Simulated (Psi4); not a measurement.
# HF/STO-3G run of CH5AlF− (SMILES [CH3][AlH2-][F])

Aim: the energy change on altering one bond length of CH5AlF− at HF/STO-3G, from 2 runs. 

Program for the calculation: Psi4 1.11.

5 further runs of the same task are left out: 3 that didn't finish, 2 set aside as unsound or not needed.

## 1. Starting point

The species is CH5AlF− (8 atoms), meant as a singlet with charge -1. As SMILES, `[CH3][AlH2-][F]`. The shape comes from GFN2-xTB, which is rough for such elements, and wasn't checked as a minimum.

Bond lengths: C1–Al2 2.053 Å, Al2–F3 1.699 Å, C1–H4 1.100 Å, C1–H5 1.100 Å, C1–H6 1.099 Å, Al2–H7 1.608 Å, Al2–H8 1.608 Å. Some angles: C1–Al2–F3 110.9°, C1–Al2–H7 109.8°, C1–Al2–H8 109.6°, F3–Al2–H7 107.8°, F3–Al2–H8 107.8°, Al2–C1–H4 114.6°, Al2–C1–H5 114.4°, Al2–C1–H6 111.6°, H7–Al2–H8 110.9°, H4–C1–H5 105.2°.

## 2. A single-point energy at HF/STO-3G

Input file job.json:

```json
{
 "schema_name": "qcschema_input",
 "schema_version": 1,
 "molecule": {
  "schema_name": "qcschema_molecule",
  "schema_version": 2,
  "symbols": ["C", "Al", "F", "H", "H", "H", "H", "H"],
  "geometry": [-1.08668701, 1.63028562, -0.52292501, 0.98273317, -1.50363618, 0.44777061, 2.55137593, -1.02863462, 3.20809356, 0.03227652, 3.36452508, -0.7672666, -2.57598017, 2.13040164, 0.83790456, -2.07297287, 1.36347519, -2.33024018, 3.04669205, -2.08047508, -1.70680064, -0.87743763, -3.87592277, 0.83346371],
  "molecular_charge": -1,
  "molecular_multiplicity": 1,
  "fix_symmetry": "c1"
 },
 "driver": "energy",
 "model": {
  "method": "scf",
  "basis": "STO-3G"
 },
 "keywords": {
  "reference": "rhf",
  "puream": true,
  "e_convergence": 1e-09,
  "d_convergence": 1e-08,
  "scf_type": "pk"
 }
}
```

On the command line:

```bash
psi4 --qcschema job.json -n 1 --memory 1600MB
```

stdout:

```text
[...]
  Running in c1 symmetry.
[...]
  Nuclear repulsion =  102.351408190354817
[...]
  Multiplicity = 1
[...]
  Nalpha       = 17
  Nbeta        = 17
[...]
    Number of basis functions: 24
[...]
   @RHF iter   1:  -377.22844707916443   -2.75261e+00   8.94500e-03 DIIS/ADIIS
[...]
   @RHF iter  10:  -377.27552039826844   -5.68434e-14   2.13454e-09 DIIS
[...]
    Orbital Energies [Eh]
    ---------------------
    Doubly Occupied:
       1A    -57.489674     2A    -25.425856     3A    -10.705132
       4A     -4.419264     5A     -2.650028     6A     -2.648491
       7A     -2.648348     8A     -1.080819     9A     -0.638603
      10A     -0.267674    11A     -0.267256    12A     -0.249349
      13A     -0.130574    14A     -0.128377    15A     -0.099939
      16A     -0.055804    17A     -0.048767
[...]
  @RHF Final Energy:  -377.27552039826844
   => Energetics <=
    Nuclear Repulsion Energy =            102.3514081903548174
    One-Electron Energy =                -741.3459489204855117
    Two-Electron Energy =                 261.7190203318622252
    Total Energy =                       -377.2755203982684407
[...]
 Multipole Moments:
 ------------------------------------------------------------------------------------
     Multipole            Electronic (a.u.)      Nuclear  (a.u.)        Total (a.u.)
 ------------------------------------------------------------------------------------
 L = 1.  Multiply by 2.5417464519 to convert [e a0] to [Debye]
 Dipole X            :          4.4034028           -4.3768669            0.0265359
 Dipole Y            :         -2.1155294            2.6364428            0.5209134
 Dipole Z            :          5.2856363           -4.8795998            0.4060365
 Magnitude           :                                                    0.6609997
[...]
```

The result, in JSON:

```text
{
 "driver": "energy",
 "model": {
  "method": "scf",
  "basis": "STO-3G"
 },
 "success": true,
 "return_result": -377.27552039826844,
 "properties": {
  "calcinfo_nbasis": 24,
  "calcinfo_nmo": 24,
  "calcinfo_nalpha": 17,
  "calcinfo_nbeta": 17,
  "calcinfo_natom": 8,
  "nuclear_repulsion_energy": 102.35140819035482,
  "return_energy": -377.27552039826844,
  "scf_one_electron_energy": -741.3459489204855,
  "scf_two_electron_energy": 261.7190203318622,
  "scf_dipole_moment": [0.026535882133124744, 0.5209134130116797, 0.40603654076107354],
  "scf_total_energy": -377.27552039826844,
  "scf_iterations": 10
 }
}
```

Wall time 1.9 s (1 thread of Intel Xeon Platinum 8488C (Sapphire Rapids), shared host); peak memory 0.18 GiB.

## 3. The distorted shape: energy and forces at HF/STO-3G

Input file input.in:

```
memory 1600 MB

molecule {
  -1 1
  C
  Al 1 R2
  F 2 R3 1 A3
  H 1 R4 2 A4 3 D4
  H 1 R5 4 A5 2 D5
  H 1 R6 4 A6 5 D6
  H 2 R7 3 A7 1 D7
  H 2 R8 7 A8 3 D8

  R2 = 2.052649
  R3 = 1.698787
  A3 = 110.87424
  R4 = 1.099794
  A4 = 114.60498
  D4 = 59.29225
  R5 = 1.09987
  A5 = 105.18737
  D5 = 126.4988
  R6 = 1.2634
  A6 = 105.10949
  D6 = 110.66271
  R7 = 1.608111
  A7 = 107.80905
  D7 = 120.1833
  R8 = 1.608276
  A8 = 110.94738
  D8 = -117.80745
  symmetry c1
}

set {
  basis         STO-3G
  puream        true
  e_convergence 1e-09
  d_convergence 1e-08
  scf_type      pk
}

E, wfn = gradient('hf', return_wfn=True)
oeprop(wfn, 'WIBERG_LOWDIN_INDICES', 'LOWDIN_CHARGES', 'MULLIKEN_CHARGES', title='HF')
```

On the command line:

```bash
psi4 input.in input.out -n 1
```

input.out:

```text
[...]
  Running in c1 symmetry.
[...]
  Nuclear repulsion =  101.773894148990266
[...]
  Multiplicity = 1
[...]
  Nalpha       = 17
  Nbeta        = 17
[...]
    Number of basis functions: 24
[...]
   @RHF iter   1:  -377.20939794773301   -2.83578e+00   8.86184e-03 ADIIS/DIIS
[...]
   @RHF iter  10:  -377.25659577510663   -2.27374e-13   2.37204e-09 DIIS
[...]
  @RHF Final Energy:  -377.25659577510663
   => Energetics <=
    Nuclear Repulsion Energy =            101.7738941489902658
    One-Electron Energy =                -740.1696761367448971
    Two-Electron Energy =                 261.1391862126479850
    Total Energy =                       -377.2565957751066321
[...]
 Multipole Moments:
 ------------------------------------------------------------------------------------
     Multipole            Electronic (a.u.)      Nuclear  (a.u.)        Total (a.u.)
 ------------------------------------------------------------------------------------
 L = 1.  Multiply by 2.5417464519 to convert [e a0] to [Debye]
 Dipole X            :         -0.0012252            0.0009502           -0.0002750
 Dipole Y            :         -5.0057267            4.3301550           -0.6755717
 Dipole Z            :          5.4761700           -5.7402617           -0.2640917
 Magnitude           :                                                    0.7253562
[...]
  -Total Gradient:
     Atom            X                  Y                   Z
    ------   -----------------  -----------------  -----------------
       1        0.001886380580    -0.080426298012     0.005526405729
       2       -0.000159564073    -0.012266180478    -0.009833987302
       3        0.000031041466    -0.023442997876     0.013955173483
       4       -0.005318776175    -0.006147187382    -0.002996509173
       5        0.005760599786    -0.005867068237    -0.002873675403
       6       -0.002341324640     0.094164211663    -0.035059479874
       7       -0.032561312696     0.017037536196     0.015712512814
       8        0.032702955752     0.016947984129     0.015569559726
[...]
  Mulliken Charges: (a.u.)
   Center  Symbol    Alpha    Beta     Spin     Total
       1     C     3.18342  3.18342  0.00000 -0.36684
       2    AL     6.08583  6.08583  0.00000  0.82835
       3     F     4.74002  4.74002  0.00000 -0.48005
       4     H     0.51820  0.51820  0.00000 -0.03639
       5     H     0.51819  0.51819  0.00000 -0.03638
       6     H     0.54062  0.54062  0.00000 -0.08124
       7     H     0.70682  0.70682  0.00000 -0.41365
       8     H     0.70690  0.70690  0.00000 -0.41380
   Total alpha = 17.00000, Total beta = 17.00000, Total charge = -1.00000
[...]
```

It took 1.9 s on 1 thread of Intel Xeon Platinum 8488C (Sapphire Rapids), shared host; peak memory 0.18 GiB.

## 4. What came out

At HF/STO-3G:

| quantity | value |
| --- | --- |
| first shape: total energy | -377.27552 Eh |
| first shape: HOMO energy | -1.33 eV |
| first shape: LUMO energy | 21.23 eV |
| first shape: HOMO–LUMO gap (to an unbound level, set by the basis) | 22.56 eV |
| distorted shape: total energy | -377.25660 Eh |
| distorted shape: HOMO energy | -1.36 eV |
| distorted shape: LUMO energy | 20.98 eV |
| distorted shape: HOMO–LUMO gap (to an unbound level, set by the basis) | 22.35 eV |
| distorted shape: largest force on an atom | 5.168 eV/Å |
| energy change with the C1–H6 bond stretched from 1.099 to 1.263 Å | 0.515 eV |

With the C1–H6 bond stretched from 1.099 to 1.263 Å the energy rises by 0.51 eV (49.7 kJ/mol). The first shape isn't relaxed at this level, so the change isn't measured from a minimum. The minimal basis adds a large error of its own. Mulliken charges (distorted shape) run from -0.48 on F3 to +0.83 on Al2; they depend strongly on the basis.
